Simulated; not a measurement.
Bulk modulus B0 (GPa) of solids drawn from the class of oxides, at two levels: PBE (plane waves, PAW), and PBEsol (plane waves, PAW).

```json
[
 {"solid": "rock-salt CdO", "PBE": "126", "PBEsol": "145", "shift (%)": "+15.1"},
 {"solid": "cuprite Ag2O", "PBE": "70.2", "PBEsol": "87.7", "shift (%)": "+25"},
 {"solid": "hematite (α-Fe2O3)", "PBE": "170", "PBEsol": "173", "shift (%)": "+1.8"},
 {"solid": "corundum Cr2O3", "PBE": "206", "PBEsol": "217", "shift (%)": "+5.3"},
 {"solid": "anatase TiO2 (metastable phase)", "PBE": "173", "PBEsol": "181", "shift (%)": "+4.6"},
 {"solid": "rutile CrO2", "PBE": "230", "PBEsol": "256", "shift (%)": "+11.3"},
 {"solid": "rock-salt MgO", "PBE": "149", "PBEsol": "157", "shift (%)": "+5.4"},
 {"solid": "SiO2 (P4₁2₁2, No. 92)", "PBE": "15.6", "PBEsol": "13.0", "shift (%)": "-16.7"},
 {"solid": "stishovite (SiO2)", "PBE": "258", "PBEsol": "284", "shift (%)": "+10.1"},
 {"solid": "rutile PbO2", "PBE": "106", "PBEsol": "125", "shift (%)": "+17.9"}
]
```

The shifts run from -16.7 % to +25 %, with a median of +7.7 %.

Over all 10 rows PBEsol is the larger in 9.

Database compounds that came out metallic weren't drawn.

The program's runs of these crystals have no spin polarisation, but for hematite (α-Fe2O3), corundum Cr2O3, rutile CrO2.

Density-functional runs with spin start from opposed moments for hematite (α-Fe2O3), opposed moments for corundum Cr2O3, parallel moments for rutile CrO2.

Spin–orbit coupling is left out, also for the solids with elements from indium on (rutile PbO2); its size isn't shown.

Each level is taken at its own relaxed cell. Caveats: the gap of the solid is closed in this run (rock-salt CdO, cuprite Ag2O). The program's density-functional and Hartree–Fock values are scalar-relativistic unless marked +SOC, with PAW data made under PBE.
